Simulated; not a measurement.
C4H5N can be A, `N#CC1CC1`, or B, `C/C=C/C#N`.

Program: an electronic-structure code. Geometries: PBE0-D4/def2-TZVP. ΔE: electronic, gas phase. CBS: def2 TZ/QZ extrapolation, frozen cores. DFT in def2-TZVPP. B3LYP here is the variant with VWN-RPA as its local correlation; programs differ in this.

Question: Which is lower in electronic energy at CCSD(T)/CBS, and by how much? (Best estimate.)

Answer: Computed: B, by 8.5 kcal/mol.

Question: Give E(B) − E(A) in kcal/mol with CCSD(T)/def2-SVP, MP2/def2-TZVPP, LDA (SPW92), PBE-D4, ωB97M-V, HF/def2-TZVPP, B3LYP-D4. (Best estimate.)

Answer: The calculation gave: CCSD(T)/def2-SVP -8.2, MP2/def2-TZVPP -5.8, LDA (SPW92) -4.3, PBE-D4 -7.5, ωB97M-V -6.7, HF/def2-TZVPP -10.4, B3LYP-D4 -10.7. None reverses the order clearly.

Question: Does the order hold for the free energy at 298.15 K (harmonic terms from PBE0-D4)? (An estimate is asked.)

Answer: The calculation gave: Yes: G(B) − G(A) = -10.1 kcal/mol.

Largest T1 diagnostic: 0.013.

In def2-TZVPP, CCSD(T) changes the Hartree–Fock value by +2.1 kcal/mol (the triples alone add −0.5 kcal/mol) and MP2 changes it by +4.6 kcal/mol. Leaving LDA and LC-ωPBE aside and taking each functional with its dispersion term where it has one, the values, not all of them listed here, spread over 8.3 kcal/mol, from BLYP-D4 to PBE-QIDH. LDA lies +3.4 kcal/mol from PBE without D4.

Wall times of runs on species here (10 atoms): BLYP-D4/def2-TZVPP single point (2 runs), 1.1 to 2.1 s each; PBE-D4/def2-TZVPP single point (2 runs), 1.4 to 2.6 s each; wB97M-V/def2-TZVPP single point (2 runs), 6.5 s each; PBE0-D4/def2-TZVP vibrational analysis (2 runs), 69 to 76 s each. They ran on 4 threads of Arm Neoverse V2 or Intel Xeon Platinum 8488C. The hosts were shared, and the program was a development build.
